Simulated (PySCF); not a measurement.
Compound: [Cu(dimethyldithiocarbamate)2], C6H12CuN2S4 (doublet state).
Bonds: C1–N2, N2–C3, N2–C4, C4–S5, S5–Cu6, Cu6–S7, S7–C8, C8–S9 (double), C8–N10, N10–C11, N10–C12, Cu6–S13, C4–S13 (double), Cu6–S9. Hydrogens: H14, H15, H16 on C1; H17, H18, H19 on C3; H20, H21, H22 on C11; H23, H24, H25 on C12.

Computed, not measured: PBE0-D3(BJ)/def2-SVP geometry optimisation, gas phase in PySCF 2.14.0.

Task: How far are the bound atoms from Cu6?

Result: 4 atoms: S5 2.337 Å, S7 2.338 Å, S9 2.350 Å, S13 2.352 Å. The nearest atom not counted as bound is C4, at 2.74 Å (others tie with it).

Task: List the angles at Cu6.

Result: 
| angle | degrees | distance of the outer atoms (Å) |
| --- | --- | --- |
| S5–Cu6–S7 | 179.0 | 4.68 |
| S9–Cu6–S13 | 178.6 | 4.70 |
| S5–Cu6–S9 | 103.2 | 3.67 |
| S7–Cu6–S13 | 103.0 | 3.67 |
| S5–Cu6–S13 | 77.0 | 2.92 |
| S7–Cu6–S9 | 76.8 | 2.91 |

Task: Describe the arrangement about Cu6 in numbers.

Result: Angles from 76.8° to 179.0°; τ4 = (360° − α − β)/141° = 0.02 with α and β the two widest (0 for a square, 1 for a tetrahedron). The Cu–S distances aren't all alike: 2.337 to 2.352 Å.

Task: What are the other bond lengths?

Result: C1–N2 1.446 Å; N2–C3 1.450 Å; N2–C4, C8–N10 1.337 Å; C4–S5, S7–C8 1.718 Å; N10–C11 1.449 Å; N10–C12 1.446 Å; C4=S13, C8=S9 1.717 Å. (A selection.)

Task: Give some angles away from the centre.

Result: C1–N2–C3 117.4°, C1–N2–C4 122.6°, C3–N2–C4 120.0°, N2–C4–S5 123.0°, N2–C4–S13 120.7°, S5–C4–S13 116.3°, C4–S5–Cu6 83.5°, S7–C8–N10 121.2°, S9–C8–N10 122.8°, Cu6–S9–C8 83.4°.

Task: What are the rotational constants (commonest isotopes, rigid rotor)?

Result: A = 1317, B = 200.8, C = 175.2 MHz: a near-prolate asymmetric top.

Charge 0, doublet. ⟨S²⟩ = 0.754 (exact for a doublet: 0.75). No PBE0-D3(BJ)/def2-SVP frequencies stand behind this structure, so it isn't proved a minimum.

Caution for open-shell metal species: one SCF solution and one stationary point were followed, and a lower state or a bent or distorted shape isn't ruled out.

The PBE0-D3(BJ)/def2-SVP geometry optimisation behind this (25 atoms in its input) needed 29 min of wall time on one thread (processor not recorded).
